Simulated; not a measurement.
# BSiH₂ (quartet): from Hartree-Fock to the top rungs at scale of all distances = 2.389, 6-31G

One table from this session's results is given with a row withheld; the runs are named, their logs left out.

Computed with an electronic-structure code, Gaussian basis. Level: 6-31G, core rule «outside noble gas», up to 6 orbitals frozen.

Plan: UHF; CCSD(T) on ROHF; CCSD(T) on UHF; BCCD(T) on ROHF; CISD; CCSDT(Q) on ROHF; CCSDT(Q) on UHF; CASSCF and MRCISD+Q, 5 electrons in 5 orbitals; CASSCF and NEVPT2, 5 electrons in 5 orbitals; CASSCF and MRCISD+Q, 9 electrons in 10 orbitals; CASSCF and NEVPT2, 9 electrons in 10 orbitals; Full CI; Full CI in the symmetry of the determinant.

12 further runs of the same task are left out: 10 that didn't finish, 2 set aside as unsound or not needed.

### The system

The geometry derives from a PBE0/def2-TZVP stationary point (not a proven minimum). All distances are scaled together.

4 atoms, charge 0, spin multiplicity 4.

Atoms are counted from 1 here; the program's logs count them from 0.

No contacts short enough for the rule that draws bonds.

The first run:

The input, in.yaml:

```yaml
crystal:
  periodic: [false, false, false]
  atoms:
    - {symbol: Si, position_ang: [0.000000, 0.000000, 1.552769]}
    - {symbol: B, position_ang: [0.000000, 0.000000, -3.208037]}
    - {symbol: H, position_ang: [0.000000, -2.570454, -4.428938]}
    - {symbol: H, position_ang: [0.000000, 2.570454, -4.428938]}
basis:
  gaussian: {orbitals: 6-31G}
magnetization: {spin_polarized: true, initial_magnetization: 3}
hamiltonian: {xc: hf}
output: {orbitals: {seedname: orbitals}}
```

Command:

```console
$ dft run in.yaml --threads 1 --pin off --events-out ev --progress --plain --max-ram 2393MiB
```

Among the steps run: UHF; CCSD(T) on ROHF; CCSD(T) on UHF; BCCD(T) on ROHF; CISD; CCSDT(Q) on ROHF; CCSDT(Q) on UHF; CASSCF and MRCISD+Q, 5 electrons in 5 orbitals; CASSCF and NEVPT2, 5 electrons in 5 orbitals; CASSCF and MRCISD+Q, 9 electrons in 10 orbitals; CASSCF and NEVPT2, 9 electrons in 10 orbitals; Full CI; Full CI in the symmetry of the determinant.

One table of the session follows, with a row left open; its other results are not shown here.

| method | from FCI (kcal/mol) |
| --- | --- |
| UHF | +49.09 |
| UMP2 | +24.55 |
| UCCSD | +2.26 |
| UCCSD(T) | +1.14 |
| UCCSDT | +0.05 |
| UCCSDT(Q) | -0.02 |
| CASSCF pair | +44.96 |
| NEVPT2 pair | +20.56 |
| MRCISD pair | +3.82 |
| MRCISD+Q pair | +0.19 |
| CASSCF valence | +13.39 |
| NEVPT2 valence | +5.25 |
| MRCISD valence | ? |
| MRCISD+Q valence | +0.07 |
| FCI | 0 |

Q: Estimate the row for MRCISD valence from the others.

The run gave: from FCI (kcal/mol): +0.31. In the column «from FCI (kcal/mol)» it lies between MRCISD+Q pair (+0.19) and UCCSD(T) (+1.14).

Left out of the table: ROHF, RMP2, CISD, RCCSD, RCCSD(T), BCCD(T), RCCSDT, RCCSDT(Q) (another determinant or state than the rows shown).

Caveats from the session: The determinant is far from a pure spin state, so its energy mixes those of several spin states (harmless only where they are near-degenerate, as at dissociation). The report flags that the cluster equations may have other roots. Levels on UHF freeze UHF's core orbitals, full CI those of ROHF, so the U rows can settle a little off it for that reason alone. Warnings in the runs' records: large orbital response.

Cost: 13 timed runs behind this (inputs of 4 atoms) needed 0.81 s to 18 min of wall time each (median 6 s), on one thread of Arm Neoverse V2. Among them: BCCD(T)/6-31G, 6 s; CCSD(T)/6-31G (2 runs), 5.5 to 13 s each; CCSDT(Q)/6-31G (2 runs), 13 to 17 s each. The times give a sense of scale, and aren't a controlled comparison. The hosts were shared with other jobs. The program was a development build.
